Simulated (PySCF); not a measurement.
# MP2/6-31+G(d) (spherical functions) run of [BSiNH5]− (SMILES BN[SiH2-])

What is the vertical singlet–triplet gap of [BSiNH5]− at MP2/6-31+G* (spherical functions)? Input form: a Python script.

The results are computed with PySCF 2.14.0.

### 1 The molecule

The species is [BSiNH5]− (8 atoms), meant as a singlet with charge -1. SMILES: `BN[SiH2-]`. Geometry: relaxed at GFN2-xTB. This is one conformer, not always the lowest.

Bond lengths: B1–N2 1.361 Å, N2–Si3 1.805 Å, B1–H4 1.188 Å, B1–H5 1.204 Å, N2–H6 1.011 Å, Si3–H7 1.495 Å, Si3–H8 1.515 Å. Angles: B1–N2–Si3 129.7°, B1–N2–H6 118.1°, Si3–N2–H6 112.1°, N2–B1–H4 120.0°, N2–B1–H5 121.4°, N2–Si3–H7 100.9°, N2–Si3–H8 97.1°, H4–B1–H5 118.6°, H7–Si3–H8 98.7°.

### 2 The energy at MP2/6-31+G(d) (spherical functions)

calc.py

```python
from pyscf import gto, mp

molecule = gto.M(
    atom=[
    ('B', (-0.512940, 1.034250, -0.713740)),
    ('N', (-0.251440, 0.223910, 0.347480)),
    ('Si', (0.129150, -1.539690, 0.385180)),
    ('H', (-0.507680, 0.589930, -1.815460)),
    ('H', (-0.761340, 2.202590, -0.564570)),
    ('H', (-0.288020, 0.625650, 1.274290)),
    ('H', (1.264390, -1.603920, -0.586060)),
    ('H', (0.927900, -1.532720, 1.672890)),
],
    verbose=3,
    max_memory=1860,
    basis='6-31+g*',
    charge=-1,
)

calc0 = molecule.RHF()
calc0.conv_tol = 1e-10
calc0.kernel()
if not calc0.converged:
    calc0 = calc0.newton().run(calc0.mo_coeff, calc0.mo_occ)

pt = mp.MP2(calc0, frozen=7).run()
energy = pt.e_tot
print('E = %.10f Eh' % energy)
```

Started as:

```console
$ OMP_NUM_THREADS=1 python calc.py
```

The log of the run:

```text
converged SCF energy = -370.971020127259
E(RMP2) = -371.302169589126  E_corr = -0.331149461867261
E(SCS-RMP2) = -371.303725571275  E_corr = -0.332705444015861
E = -371.3021695891 Eh
```

Run time: 1.4 s. Hardware: 1 thread of Arm Neoverse V1, shared host; peak memory 0.15 GiB.

### 3 The triplet

run.py

```python
from pyscf import gto, mp

mol = gto.Mole()
mol.atom = [
    ('B', (-0.512940, 1.034250, -0.713740)),
    ('N', (-0.251440, 0.223910, 0.347480)),
    ('Si', (0.129150, -1.539690, 0.385180)),
    ('H', (-0.507680, 0.589930, -1.815460)),
    ('H', (-0.761340, 2.202590, -0.564570)),
    ('H', (-0.288020, 0.625650, 1.274290)),
    ('H', (1.264390, -1.603920, -0.586060)),
    ('H', (0.927900, -1.532720, 1.672890)),
]
mol.basis = '6-31+g*'
mol.verbose = 3
mol.spin = 2
mol.charge = -1
mol.max_memory = 1860
mol.build()

mf = mol.UHF()
mf.conv_tol = 1e-10
mf.kernel()
if not mf.converged:
    mf = mf.newton().run(mf.mo_coeff, mf.mo_occ)

pt = mp.MP2(mf, frozen=7).run()
energy = pt.e_tot
print('E(%s) = %.9f' % ('MP2', energy))
```

Started as:

```console
$ OMP_NUM_THREADS=1 python run.py
```

The log of the run:

```text
WARN: HOMO 0.03301660226284 >= LUMO -0.145236955686545

SCF not converged.
SCF energy = -370.886882684508 after 50 cycles  <S^2> = 2.0050278  2S+1 = 3.00335
converged SCF energy = -370.896000887323  <S^2> = 2.0032775  2S+1 = 3.0021842
E(UMP2) = -371.209000246325  E_corr = -0.312999359002248
E(SCS-UMP2) = -371.208536057971  E_corr = -0.312535170647825
E(MP2) = -371.209000246
```

It took 5.4 s on 1 thread of Arm Neoverse V1, shared host; peak memory 0.15 GiB.

### 4 Results

At MP2/6-31+G* (spherical functions), 7 core orbitals frozen:

| quantity | value |
| --- | --- |
| singlet: total energy | -371.30217 Eh |
| singlet: HOMO energy (Hartree–Fock orbitals) | -1.51 eV |
| singlet: LUMO energy (Hartree–Fock orbitals) | 4.92 eV |
| singlet: HOMO–LUMO gap (to an unbound level, set by the basis) | 6.44 eV |
| singlet: correlation energy (7 core orbitals frozen) | -331.1 mEh |
| triplet: total energy | -371.20900 Eh |
| triplet: HOMO energy (Hartree–Fock orbitals) (highest over α and β) | 1.40 eV |
| triplet: LUMO energy (Hartree–Fock orbitals) (lowest over α and β) | 4.23 eV |
| triplet: correlation energy (7 core orbitals frozen) | -313.0 mEh |
| triplet: ⟨S²⟩ of the reference determinant | 2.003 |
| vertical energy of the triplet above the singlet | 2.535 eV |

In words: At this shape the triplet lies 2.54 eV (245 kJ/mol) above the singlet. The HOMO (triplet) lies at positive energy, 1.40 eV: the electron is unbound at this level or held by a compact basis; values depend on the basis.
